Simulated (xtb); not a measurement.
# Two attempts at C2H5NO3 (SMILES NC(O)OC=O)

Aim: ionisation and attachment energies of C2H5NO3 at GFN2-xTB (GBSA toluene).

Program for the calculation: xtb 6.7.1.

3 further runs of the same task are left out: 1 that didn't finish, 2 set aside as unsound or not needed.

## Step 1: The system as given

C2H5NO3 has 11 atoms, charge 0, and is taken as a singlet. SMILES: `NC(O)OC=O`. The shape was relaxed beforehand at GFN2-xTB. This is one conformer, not always the lowest.

Bond lengths: N1–C2 1.403 Å, C2–O3 1.361 Å, C2–O4 1.500 Å, O4–C5 1.312 Å, C5–O6 1.200 Å, N1–H7 1.010 Å, N1–H8 1.013 Å, C2–H9 1.104 Å, O3–H10 0.971 Å, C5–H11 1.103 Å. Some angles: N1–C2–O3 109.6°, N1–C2–O4 109.5°, O3–C2–O4 110.2°, C2–O4–C5 116.7°, O4–C5–O6 126.5°, N1–C2–H9 110.2°, O3–C2–H9 113.1°, O4–C2–H9 104.2°, C2–N1–H7 111.9°, C2–N1–H8 110.5°.

## Step 2: First attempt

Contents of mol.coord:

```
$coord
      0.212745367110     -3.399220455716      0.948472439211  n
      0.040496830851     -0.753055860663      0.968427947087  c
      2.316879817836      0.254999643257      1.615413480375  o
     -0.739166373647      0.163064467294     -1.598028000029  o
     -0.872845599703      2.618725771723     -1.909228098232  c
     -0.363262052937      4.203752456014     -0.370783162913  o
     -1.339494568918     -4.207626394569      0.185268749258  h
      1.786509283699     -3.962736786079      0.017177610473  h
     -1.511308468169     -0.142334171707      2.222166744470  h
      2.134899192035      2.072009106607      1.797469695222  h
     -1.541865339605      3.044537759385     -3.837258971404  h
$end
```

Command:

```sh
xtb mol.coord --etemp 100000 --iterations 60 --gbsa toluene --gfn 2 --vipea --molden --parallel 1 > xtb.out 2> xtb.err
```

Standard output:

```text
* xtb version 6.7.1
[...]
      * Solvation model:               GBSA
        Solvent                        toluene
[...]
        Solvent mass                       9.2140E+01 g/mol
[...]
          :  # basis functions                  29          :
[...]
          :  # electrons                        36          :
[...]
          :  Hamiltonian                  GFN2-xTB          :
[...]
          :  net charge                          0          :
          :  unpaired electrons                  0          :
[...]
   *** convergence criteria satisfied after 10 iterations ***
[...]
         ::                     SUMMARY                     ::
         :::::::::::::::::::::::::::::::::::::::::::::::::::::
         :: total energy             -27.017061238506 Eh    ::
         :: total w/o Gsasa/hb       -27.012699589892 Eh    ::
         :: gradient norm              1.756846240885 Eh/a0 ::
         :: HOMO-LUMO gap              5.471034631367 eV    ::
         ::.................................................::
         :: SCC energy               -27.185478572725 Eh    ::
         :: -> isotropic ES            0.001485393842 Eh    ::
         :: -> anisotropic ES          0.010095497823 Eh    ::
         :: -> anisotropic XC          0.000742782870 Eh    ::
         :: -> dispersion             -0.005902466361 Eh    ::
         :: -> Gsolv                  -0.004955041773 Eh    ::
         ::    -> Gelec               -0.000593393159 Eh    ::
         ::    -> Gsasa               -0.008885528485 Eh    ::
         ::    -> Ghb                  0.000000000000 Eh    ::
         ::    -> Gshift               0.004523879872 Eh    ::
[...]
        19        1.2008           -0.1650589              -4.4915 (HOMO)
        20        0.8675            0.0489029               1.3307 (LUMO)
[...]
     #   Z          covCN         q      C6AA      α(0)
     1   7 n        2.632    -0.270    26.989     7.716
     2   6 c        3.537    -0.007    21.848     6.857
     3   8 o        1.660    -0.136    16.371     5.462
     4   8 o        1.689    -0.112    16.017     5.403
     5   6 c        2.651    -0.022    28.532     8.739
     6   8 o        0.856    -0.131    16.976     5.524
     7   1 h        0.860    -0.032     3.700     3.013
     8   1 h        0.860    -0.034     3.740     3.030
     9   1 h        0.923    -0.128     6.654     4.034
    10   1 h        0.804     0.006     3.015     2.727
    11   1 h        0.923    -0.134     6.934     4.118
[...]
     #   Z sym  total        # sym  WBO       # sym  WBO       # sym  WBO
 ---------------------------------------------------------------------------
     1   7 n    0.771 --     2 c    0.288     7 h    0.241     8 h    0.238
     2   6 c    0.981 --     1 n    0.288     3 o    0.285     9 h    0.246
                             4 o    0.149
     3   8 o    0.514 --     2 c    0.285    10 h    0.223
     4   8 o    0.531 --     5 c    0.370     2 c    0.149
     5   6 c    1.206 --     6 o    0.579     4 o    0.370    11 h    0.251
     6   8 o    0.596 --     5 c    0.579
     7   1 h    0.249 --     1 n    0.241
     8   1 h    0.246 --     1 n    0.238
     9   1 h    0.249 --     2 c    0.246
    10   1 h    0.233 --     3 o    0.223
    11   1 h    0.255 --     5 c    0.251
 ---------------------------------------------------------------------------
[...]
molecular dipole:
                 x           y           z       tot (Debye)
 q only:        0.172       0.152       0.022
   full:        0.196       0.168       0.045       0.666
molecular quadrupole (traceless):
[...]
          | TOTAL ENERGY              -27.096149001848 Eh   |
          | GRADIENT NORM               1.899028928742 Eh/α |
          | HOMO-LUMO GAP               5.822196746653 eV   |
           -------------------------------------------------
[...]
```

Standard error:

```text
normal termination of xtb
```

Wall time 0.056 s (1 thread of Intel Xeon Platinum 8259CL at 2.50GHz (Skylake/Cascade Lake), shared host).

## Step 3: What went wrong

It ran to the end. The result can't be trusted all the same.

The cause is that the electronic temperature is far too high. To mend it: etemp at its default in place of 100000.

## Step 4: Second attempt

Contents of coord:

```
$coord
      0.212745367110     -3.399220455716      0.948472439211  n
      0.040496830851     -0.753055860663      0.968427947087  c
      2.316879817836      0.254999643257      1.615413480375  o
     -0.739166373647      0.163064467294     -1.598028000029  o
     -0.872845599703      2.618725771723     -1.909228098232  c
     -0.363262052937      4.203752456014     -0.370783162913  o
     -1.339494568918     -4.207626394569      0.185268749258  h
      1.786509283699     -3.962736786079      0.017177610473  h
     -1.511308468169     -0.142334171707      2.222166744470  h
      2.134899192035      2.072009106607      1.797469695222  h
     -1.541865339605      3.044537759385     -3.837258971404  h
$end
```

Command:

```sh
xtb coord --gfn2 --vipea --gbsa toluene --molden -P 1 > coord.out 2> xtb.err
```

Standard output:

```text
* xtb version 6.7.1
[...]
      * Solvation model:               GBSA
        Solvent                        toluene
[...]
        Solvent mass                       9.2140E+01 g/mol
[...]
          :  # basis functions                  29          :
[...]
          :  # electrons                        36          :
[...]
          :  Hamiltonian                  GFN2-xTB          :
[...]
          :  net charge                          0          :
          :  unpaired electrons                  0          :
[...]
   *** convergence criteria satisfied after 10 iterations ***
[...]
         ::                     SUMMARY                     ::
         :::::::::::::::::::::::::::::::::::::::::::::::::::::
         :: total energy             -21.951511027815 Eh    ::
         :: total w/o Gsasa/hb       -21.947149379201 Eh    ::
         :: gradient norm              0.007971385805 Eh/a0 ::
         :: HOMO-LUMO gap              4.200494471776 eV    ::
         ::.................................................::
         :: SCC energy               -22.119928362035 Eh    ::
         :: -> isotropic ES            0.077752883009 Eh    ::
         :: -> anisotropic ES         -0.001138952876 Eh    ::
         :: -> anisotropic XC          0.000894359838 Eh    ::
         :: -> dispersion             -0.005523132281 Eh    ::
         :: -> Gsolv                  -0.007058850101 Eh    ::
         ::    -> Gelec               -0.002697201487 Eh    ::
         ::    -> Gsasa               -0.008885528485 Eh    ::
         ::    -> Ghb                  0.000000000000 Eh    ::
         ::    -> Gshift               0.004523879872 Eh    ::
[...]
        19        1.0000           -0.0933700              -2.5407 (HOMO)
        20                          0.0231652               0.6304 (LUMO)
[...]
     #   Z          covCN         q      C6AA      α(0)
     1   7 n        2.632    -0.368    29.504     8.067
     2   6 c        3.537     0.341    16.454     5.950
     3   8 o        1.660    -0.447    21.787     6.301
     4   8 o        1.689    -0.459    22.019     6.335
     5   6 c        2.651     0.182    24.085     8.029
     6   8 o        0.856    -0.740    29.836     7.323
     7   1 h        0.860     0.174     1.247     1.750
     8   1 h        0.860     0.181     1.206     1.720
     9   1 h        0.923    -0.013     3.303     2.842
    10   1 h        0.804     0.323     0.655     1.271
    11   1 h        0.923    -0.174     9.009     4.694
[...]
     #   Z sym  total        # sym  WBO       # sym  WBO       # sym  WBO
 ---------------------------------------------------------------------------
     1   7 n    3.040 --     2 c    1.055     7 h    0.954     8 h    0.950
     2   6 c    3.940 --     1 n    1.055     3 o    1.030     9 h    0.944
                             4 o    0.876
     3   8 o    1.994 --     2 c    1.030    10 h    0.852
     4   8 o    2.050 --     5 c    0.980     2 c    0.876
     5   6 c    3.337 --     6 o    1.441     4 o    0.980    11 h    0.892
     6   8 o    1.615 --     5 c    1.441
     7   1 h    0.970 --     1 n    0.954
     8   1 h    0.967 --     1 n    0.950
     9   1 h    1.000 --     2 c    0.944
    10   1 h    0.895 --     3 o    0.852
    11   1 h    0.970 --     5 c    0.892
 ---------------------------------------------------------------------------
[...]
molecular dipole:
                 x           y           z       tot (Debye)
 q only:        0.417      -3.138       1.171
   full:        0.164      -2.993       0.738       7.847
molecular quadrupole (traceless):
[...]
          | TOTAL ENERGY              -22.132441478371 Eh   |
          | GRADIENT NORM               0.261128230086 Eh/α |
          | HOMO-LUMO GAP               3.171084830976 eV   |
           -------------------------------------------------
[...]
```

Standard error:

```text
normal termination of xtb
```

It took 0.11 s on 1 thread of Intel Xeon Platinum 8259CL at 2.50GHz (Skylake/Cascade Lake), shared host.

## Step 5: What came out

Level: GFN2-xTB (GBSA toluene).

| quantity | value |
| --- | --- |
| total energy | -21.95151 Eh |
| dispersion energy | -14.50 kJ/mol |
| solvent term in the energy | -18.5 kJ/mol |
| vertical ionisation energy (program's own) | 8.10 eV |
| vertical electron affinity (program's own) | 0.08 eV |

What this shows: The first attempt's energy was -137.841 eV off this one.
